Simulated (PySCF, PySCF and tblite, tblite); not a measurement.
# C3H9N: conformers and averaged spectra

Aim: find the conformers of C3H9N (`CCCN`), weigh them, and average their properties.

Programs: PySCF 2.14.0 with density-fitted response routines of our own, and tblite 0.8.0. All values are computed, except where a source is named. Atoms count from 0 throughout.

## Step 1: The molecule as given

13 atoms, charge 0, multiplicity 1; geometry from: MMFF94s geometry.

Bonds of the start (Å): C0–C1 1.51, C0–H4 1.09, C0–H5 1.10, C0–H6 1.10, C1–C2 1.55, C1–H7 1.09, C1–H8 1.09, C2–H10 1.09, C2–H9 1.09, C2–N3 1.45, N3–H11 1.01, N3–H12 1.00.

## Step 2: GFN2-xTB relaxation, conformer 1

Job settings and geometry (Å):

```
{"job": {"xc": "GFN2-xTB", "basis": "xTB", "kind": "relax"}, "charge": 0, "multiplicity": 1}
C     -1.672400    -0.064100    -0.547600
C     -0.229700     0.374300    -0.639600
C      0.661700    -0.453500     0.317400
N      2.046600    -0.023900     0.220700
H     -1.795800    -1.116200    -0.815400
H     -2.297800     0.536100    -1.232000
H     -2.071900     0.076100     0.462900
H      0.129700     0.259100    -1.659100
H     -0.148000     1.432200    -0.379800
H      0.581400    -1.515900     0.070100
H      0.306300    -0.335900     1.346100
H      2.116000     0.958000     0.452200
H      2.369400    -0.126000    -0.721500
```

Launch:

```
> OMP_NUM_THREADS=1 python ens_run.py task.json out
```

This one command runs the whole study; its stages follow in the order run.

The program printed:

```text
step      E/eV     max force
  0    -378.71581    0.914
  1    -378.73988    0.274
  2    -378.74411    0.185
  3    -378.74768    0.136
  4    -378.75022    0.112
  5    -378.75233    0.104
  6    -378.75382    0.109
  7    -378.75511    0.098
  8    -378.75623    0.085
  9    -378.75719    0.076
 10    -378.75806    0.087
 11    -378.75891    0.074
 12    -378.75958    0.064
 13    -378.75991    0.043
 14    -378.76002    0.027
 15    -378.76002    0.027
 16    -378.76006    0.025
 17    -378.76024    0.020
 18    -378.76030    0.023
 19    -378.76046    0.027
 20    -378.76054    0.029
 21    -378.76062    0.028
 22    -378.76069    0.025
 23    -378.76076    0.021
 24    -378.76082    0.017
 25    -378.76085    0.014
 26    -378.76088    0.012
 27    -378.76090    0.012
 28    -378.76092    0.011
 29    -378.76093    0.006
 30    -378.76094    0.005
 31    -378.76094    0.005
 32    -378.76095    0.006
 33    -378.76095    0.007
 34    -378.76096    0.006
 35    -378.76096    0.005
 36    -378.76096    0.003
```

The energy fell by 0.045 eV, and the atoms moved 0.04 Å (root mean square).

**GFN2-xTB relaxation, conformer 2**

Job settings and geometry (Å):

```
{"job": {"xc": "GFN2-xTB", "basis": "xTB", "kind": "relax"}, "charge": 0, "multiplicity": 1}
C      1.421100    -0.382600    -0.022600
C      0.314200     0.462800     0.615500
C     -0.899100     0.652500    -0.262200
N     -1.616800    -0.580300    -0.554100
H      1.083600    -1.412200    -0.179300
H      2.288900    -0.412500     0.624200
H      1.716200     0.048900    -0.987400
H      0.029900     0.002800     1.580200
H      0.738400     1.440800     0.869900
H     -0.621200     1.123500    -1.207500
H     -1.605100     1.341900     0.228700
H     -1.838600    -1.064700     0.331800
H     -1.015900    -1.220300    -1.054900
```

The program printed:

```text
step      E/eV     max force
  0    -378.70469    1.146
  1    -378.72840    0.190
  2    -378.73160    0.163
  3    -378.73589    0.140
  4    -378.73780    0.107
  5    -378.73895    0.070
  6    -378.73949    0.066
  7    -378.74005    0.075
  8    -378.74060    0.072
  9    -378.74111    0.068
 10    -378.74150    0.047
 11    -378.74183    0.050
 12    -378.74211    0.050
 13    -378.74230    0.033
 14    -378.74230    0.033
 15    -378.74236    0.022
 16    -378.74245    0.018
 17    -378.74248    0.019
 18    -378.74254    0.024
 19    -378.74257    0.020
 20    -378.74259    0.013
 21    -378.74262    0.014
 22    -378.74264    0.012
 23    -378.74266    0.011
 24    -378.74267    0.010
 25    -378.74269    0.014
 26    -378.74271    0.013
 27    -378.74273    0.012
 28    -378.74275    0.012
 29    -378.74276    0.013
 30    -378.74278    0.012
 31    -378.74279    0.006
 32    -378.74279    0.006
 33    -378.74280    0.007
 34    -378.74281    0.010
 35    -378.74282    0.010
 36    -378.74283    0.009
 37    -378.74284    0.008
 38    -378.74285    0.010
 39    -378.74286    0.014
 40    -378.74288    0.011
 41    -378.74289    0.010
 42    -378.74290    0.011
 43    -378.74291    0.011
 44    -378.74293    0.016
 45    -378.74295    0.014
 46    -378.74296    0.009
 47    -378.74297    0.010
 48    -378.74298    0.009
 49    -378.74299    0.011
 50    -378.74300    0.007
 51    -378.74301    0.008
 52    -378.74302    0.009
 53    -378.74302    0.010
 54    -378.74303    0.012
 55    -378.74304    0.009
 56    -378.74305    0.006
 57    -378.74305    0.004
 58    -378.74306    0.004
 59    -378.74306    0.004
```

Gain 0.038 eV; displacement 0.04 Å root mean square.

GFN2-xTB relaxation, conformer 3:

Job settings and geometry (Å):

```
{"job": {"xc": "GFN2-xTB", "basis": "xTB", "kind": "relax"}, "charge": 0, "multiplicity": 1}
C     -1.703400    -0.062100    -0.384700
C     -0.328100    -0.604900    -0.107600
C      0.716600     0.507900     0.013300
N      2.029500    -0.033600     0.267100
H     -1.729000     0.492800    -1.320600
H     -2.044600     0.612800     0.412600
H     -2.435100    -0.873900    -0.461200
H     -0.346700    -1.181200     0.839000
H     -0.036800    -1.307000    -0.897700
H      0.429700     1.201000     0.819700
H      0.737700     1.082200    -0.924900
H      2.014500    -0.555500     1.159000
H      2.691500     0.721900     0.406300
```

The program printed:

```text
step      E/eV     max force
  0    -378.66880    0.901
  1    -378.69168    0.299
  2    -378.69484    0.256
  3    -378.70170    0.173
  4    -378.70379    0.183
  5    -378.70592    0.118
  6    -378.70700    0.093
  7    -378.70766    0.061
  8    -378.70790    0.035
  9    -378.70790    0.035
 10    -378.70797    0.030
 11    -378.70809    0.026
 12    -378.70814    0.024
 13    -378.70823    0.019
 14    -378.70827    0.019
 15    -378.70832    0.023
 16    -378.70839    0.028
 17    -378.70848    0.034
 18    -378.70855    0.028
 19    -378.70861    0.018
 20    -378.70865    0.016
 21    -378.70869    0.019
 22    -378.70872    0.020
 23    -378.70876    0.019
 24    -378.70880    0.019
 25    -378.70886    0.020
 26    -378.70891    0.022
 27    -378.70894    0.016
 28    -378.70897    0.012
 29    -378.70899    0.014
 30    -378.70902    0.012
 31    -378.70903    0.012
 32    -378.70905    0.009
 33    -378.70907    0.010
 34    -378.70908    0.011
 35    -378.70910    0.013
 36    -378.70912    0.012
 37    -378.70914    0.012
 38    -378.70916    0.013
 39    -378.70918    0.013
 40    -378.70921    0.012
 41    -378.70922    0.011
 42    -378.70924    0.012
 43    -378.70926    0.012
 44    -378.70928    0.014
 45    -378.70930    0.012
 46    -378.70932    0.009
 47    -378.70933    0.007
 48    -378.70933    0.005
 49    -378.70933    0.004
```

The energy fell by 0.041 eV, and the atoms moved 0.04 Å (root mean square).

## Step 3: GFN2-xTB relaxation, conformer 4

Job settings and geometry (Å):

```
{"job": {"xc": "GFN2-xTB", "basis": "xTB", "kind": "relax"}, "charge": 0, "multiplicity": 1}
C     -1.483400     0.413700     0.326600
C     -0.524200    -0.217400    -0.663900
C      0.810900    -0.644000    -0.005700
N      1.543600     0.512500     0.494200
H     -2.440300     0.638500    -0.166300
H     -1.102800     1.353900     0.727700
H     -1.702000    -0.254100     1.160400
H     -0.986500    -1.105300    -1.085300
H     -0.325700     0.469400    -1.480600
H      1.412100    -1.162500    -0.747000
H      0.609400    -1.344000     0.808700
H      1.744200     1.147000    -0.257800
H      2.440300     0.192800     0.871200
```

The program printed:

```text
step      E/eV     max force
  0    -378.65501    0.877
  1    -378.67836    0.353
  2    -378.68341    0.255
  3    -378.68965    0.151
  4    -378.69240    0.157
  5    -378.69459    0.123
  6    -378.69622    0.103
  7    -378.69754    0.096
  8    -378.69842    0.091
  9    -378.69897    0.073
 10    -378.69940    0.054
 11    -378.69993    0.061
 12    -378.70064    0.080
 13    -378.70149    0.097
 14    -378.70236    0.087
 15    -378.70320    0.083
 16    -378.70399    0.079
 17    -378.70465    0.064
 18    -378.70507    0.052
 19    -378.70530    0.032
 20    -378.70530    0.032
 21    -378.70538    0.027
 22    -378.70558    0.027
 23    -378.70564    0.024
 24    -378.70579    0.023
 25    -378.70588    0.024
 26    -378.70599    0.033
 27    -378.70610    0.033
 28    -378.70624    0.033
 29    -378.70638    0.034
 30    -378.70654    0.030
 31    -378.70671    0.034
 32    -378.70689    0.031
 33    -378.70704    0.035
 34    -378.70715    0.025
 35    -378.70722    0.020
 36    -378.70727    0.019
 37    -378.70732    0.021
 38    -378.70737    0.019
 39    -378.70741    0.020
 40    -378.70746    0.016
 41    -378.70750    0.016
 42    -378.70753    0.016
 43    -378.70756    0.013
 44    -378.70759    0.018
 45    -378.70763    0.019
 46    -378.70768    0.022
 47    -378.70773    0.020
 48    -378.70777    0.017
 49    -378.70780    0.013
 50    -378.70782    0.011
 51    -378.70783    0.010
 52    -378.70784    0.008
 53    -378.70785    0.005
 54    -378.70785    0.005
 55    -378.70786    0.005
 56    -378.70786    0.005
 57    -378.70786    0.005
 58    -378.70787    0.006
 59    -378.70787    0.007
 60    -378.70788    0.007
 61    -378.70789    0.006
 62    -378.70789    0.006
 63    -378.70790    0.008
 64    -378.70791    0.010
 65    -378.70792    0.009
 66    -378.70793    0.008
 67    -378.70794    0.006
 68    -378.70794    0.005
 69    -378.70795    0.005
```

The energy fell by 0.053 eV, and the atoms moved 0.08 Å (root mean square).

**GFN2-xTB relaxation, conformer 5**

Job settings and geometry (Å):

```
{"job": {"xc": "GFN2-xTB", "basis": "xTB", "kind": "relax"}, "charge": 0, "multiplicity": 1}
C     -1.369100    -0.606600     0.236400
C     -0.605900     0.476500    -0.518500
C      0.825300     0.681800     0.027100
N      1.664700    -0.474000    -0.190900
H     -1.413700    -0.391200     1.317600
H     -0.937400    -1.593700     0.093300
H     -2.406500    -0.644500    -0.136300
H     -0.561400     0.226100    -1.571700
H     -1.144100     1.415000    -0.424000
H      0.781600     0.932000     1.095000
H      1.262400     1.536700    -0.498000
H      1.306900    -1.271400     0.360800
H      2.592600    -0.286200     0.191400
```

The program printed:

```text
step      E/eV     max force
  0    -378.64387    0.874
  1    -378.66687    0.269
  2    -378.67017    0.232
  3    -378.67587    0.148
  4    -378.67862    0.169
  5    -378.68128    0.109
  6    -378.68215    0.062
  7    -378.68272    0.064
  8    -378.68314    0.058
  9    -378.68349    0.049
 10    -378.68374    0.046
 11    -378.68398    0.045
 12    -378.68424    0.044
 13    -378.68449    0.043
 14    -378.68470    0.046
 15    -378.68489    0.047
 16    -378.68507    0.039
 17    -378.68507    0.039
 18    -378.68515    0.033
 19    -378.68525    0.024
 20    -378.68528    0.020
 21    -378.68535    0.022
 22    -378.68539    0.021
 23    -378.68542    0.017
 24    -378.68547    0.020
 25    -378.68552    0.022
 26    -378.68557    0.027
 27    -378.68563    0.029
 28    -378.68572    0.028
 29    -378.68582    0.033
 30    -378.68592    0.024
 31    -378.68598    0.020
 32    -378.68603    0.023
 33    -378.68610    0.027
 34    -378.68618    0.032
 35    -378.68625    0.023
 36    -378.68630    0.020
 37    -378.68634    0.018
 38    -378.68638    0.016
 39    -378.68643    0.017
 40    -378.68648    0.020
 41    -378.68655    0.026
 42    -378.68664    0.032
 43    -378.68673    0.028
 44    -378.68679    0.019
 45    -378.68684    0.016
 46    -378.68688    0.018
 47    -378.68691    0.015
 48    -378.68694    0.011
 49    -378.68696    0.012
 50    -378.68698    0.014
 51    -378.68700    0.015
 52    -378.68702    0.013
 53    -378.68705    0.012
 54    -378.68707    0.012
 55    -378.68709    0.011
 56    -378.68711    0.012
 57    -378.68713    0.011
 58    -378.68715    0.013
 59    -378.68717    0.012
 60    -378.68719    0.011
 61    -378.68720    0.011
 62    -378.68721    0.010
 63    -378.68723    0.009
 64    -378.68724    0.010
 65    -378.68726    0.009
 66    -378.68727    0.010
 67    -378.68728    0.010
 68    -378.68729    0.008
 69    -378.68730    0.007
 70    -378.68731    0.006
 71    -378.68731    0.006
 72    -378.68732    0.007
 73    -378.68733    0.006
 74    -378.68733    0.004
 75    -378.68733    0.003
```

Gain 0.043 eV; displacement 0.08 Å root mean square.

## Step 4: DFT optimisation, start 1: PBE0-D3(BJ)/def2-SVP

Job settings and geometry (Å):

```
{"job": {"kind": "geom", "xc": "PBE0", "basis": "def2-SVP", "d3": "d3bj", "grid": 1, "maxiter": 40}, "charge": 0, "multiplicity": 1}
C     -1.703444    -0.066293    -0.547407
C     -0.251788     0.382626    -0.647595
C      0.659567    -0.421126     0.290196
N      2.061873    -0.046562     0.248872
H     -1.795073    -1.117633    -0.811172
H     -2.331485     0.513339    -1.220072
H     -2.072745     0.064944     0.467310
H      0.098368     0.261347    -1.676893
H     -0.178572     1.444409    -0.394346
H      0.596197    -1.483402     0.037115
H      0.317755    -0.299874     1.322155
H      2.168768     0.931831     0.497738
H      2.426191    -0.163121    -0.691517
```

The program printed:

```text
step      E/eV     max force
  0     -4738.90373   1.0204
  1     -4738.93698   0.2084
  2     -4738.93788   0.0073
```

It took 7.3 s on 1 thread of Arm Neoverse V2, shared host; peak memory 0.39 GiB.

Gain 0.034 eV; displacement 0.02 Å root mean square.

## Step 5: DFT optimisation, start 2: PBE0-D3(BJ)/def2-SVP

Job settings and geometry (Å):

```
{"job": {"kind": "geom", "xc": "PBE0", "basis": "def2-SVP", "d3": "d3bj", "grid": 1, "maxiter": 40}, "charge": 0, "multiplicity": 1}
C      1.435090    -0.365577    -0.022160
C      0.340754     0.465208     0.639062
C     -0.897237     0.632443    -0.257145
N     -1.632882    -0.584104    -0.547850
H      1.095427    -1.382682    -0.210084
H      2.312012    -0.418412     0.618965
H      1.728287     0.079936    -0.970780
H      0.040825    -0.006498     1.579278
H      0.732272     1.456746     0.874761
H     -0.595905     1.069288    -1.213454
H     -1.594547     1.324310     0.224898
H     -1.924784    -1.030157     0.316072
H     -1.043698    -1.240014    -1.049290
```

The program printed:

```text
step      E/eV     max force
  0     -4738.90514   0.8408
  1     -4738.93376   0.2178
  2     -4738.93527   0.1451
  3     -4738.93713   0.0567
  4     -4738.93680   0.0979
  5     -4738.93735   0.0107
```

Wall time 14 s (1 thread of Arm Neoverse V2, shared host); peak memory 0.39 GiB.

The energy fell by 0.032 eV, and the atoms moved 0.05 Å (root mean square).

## Step 6: DFT optimisation, start 3: PBE0-D3(BJ)/def2-SVP

Job settings and geometry (Å):

```
{"job": {"kind": "geom", "xc": "PBE0", "basis": "def2-SVP", "d3": "d3bj", "grid": 1, "maxiter": 40}, "charge": 0, "multiplicity": 1}
C     -1.717596    -0.062656    -0.398155
C     -0.329986    -0.602487    -0.078336
C      0.699302     0.518030     0.049293
N      2.023853    -0.044735     0.262324
H     -1.706331     0.484687    -1.338077
H     -2.056307     0.612194     0.385645
H     -2.432941    -0.877093    -0.482997
H     -0.361972    -1.166706     0.857102
H     -0.002167    -1.283184    -0.865132
H      0.384700     1.207878     0.852755
H      0.732794     1.087846    -0.884121
H      2.045670    -0.566381     1.132888
H      2.716593     0.693093     0.327025
```

The program printed:

```text
step      E/eV     max force
  0     -4738.88410   0.9426
  1     -4738.91459   0.1895
  2     -4738.91550   0.0362
  3     -4738.91560   0.0285
  4     -4738.91562   0.0028
```

Wall time 12 s (1 thread of Arm Neoverse V2, shared host); peak memory 0.38 GiB.

The energy fell by 0.032 eV, and the atoms moved 0.03 Å (root mean square).

## Step 7: DFT optimisation, start 4: PBE0-D3(BJ)/def2-SVP

Job settings and geometry (Å):

```
{"job": {"kind": "geom", "xc": "PBE0", "basis": "def2-SVP", "d3": "d3bj", "grid": 1, "maxiter": 40}, "charge": 0, "multiplicity": 1}
C     -1.464228     0.406409     0.335264
C     -0.524787    -0.244731    -0.670917
C      0.801861    -0.642523    -0.025810
N      1.492687     0.536780     0.472887
H     -2.371087     0.752807    -0.154720
H     -0.968005     1.251250     0.803952
H     -1.739142    -0.304154     1.111062
H     -0.991170    -1.135315    -1.097392
H     -0.325232     0.452891    -1.488198
H      1.399043    -1.215426    -0.757991
H      0.608564    -1.294689     0.830938
H      1.712505     1.162064    -0.296099
H      2.364604     0.275123     0.919295
```

The program printed:

```text
step      E/eV     max force
  0     -4738.89567   0.8914
  1     -4738.92774   0.1764
  2     -4738.92857   0.0637
  3     -4738.92875   0.0331
  4     -4738.92878   0.0121
```

Wall time 12 s (1 thread of Arm Neoverse V2, shared host); peak memory 0.39 GiB.

The energy fell by 0.033 eV, and the atoms moved 0.04 Å (root mean square).

## Step 8: DFT optimisation, start 5: PBE0-D3(BJ)/def2-SVP

Job settings and geometry (Å):

```
{"job": {"kind": "geom", "xc": "PBE0", "basis": "def2-SVP", "d3": "d3bj", "grid": 1, "maxiter": 40}, "charge": 0, "multiplicity": 1}
C     -1.392796    -0.585543     0.258196
C     -0.591514     0.459818    -0.509858
C      0.807893     0.679776     0.065775
N      1.670630    -0.454344    -0.227759
H     -1.468266    -0.313707     1.309732
H     -0.925872    -1.564812     0.184874
H     -2.398643    -0.662049    -0.148032
H     -0.489065     0.150642    -1.550613
H     -1.127818     1.410563    -0.486275
H      0.722786     0.893446     1.146086
H      1.256604     1.555878    -0.412025
H      1.323231    -1.287452     0.235041
H      2.608442    -0.281728     0.117129
```

The program printed:

```text
step      E/eV     max force
  0     -4738.87048   0.7742
  1     -4738.90522   0.3116
  2     -4738.90556   0.1825
  3     -4738.90722   0.1212
  4     -4738.90699   0.1964
  5     -4738.90787   0.0372
  6     -4738.90812   0.0405
  7     -4738.90824   0.0356
  8     -4738.90830   0.0148
```

Run time: 21 s. Hardware: 1 thread of Arm Neoverse V2, shared host; peak memory 0.39 GiB.

Gain 0.038 eV; displacement 0.11 Å root mean square.

[end of part 1 of 4]
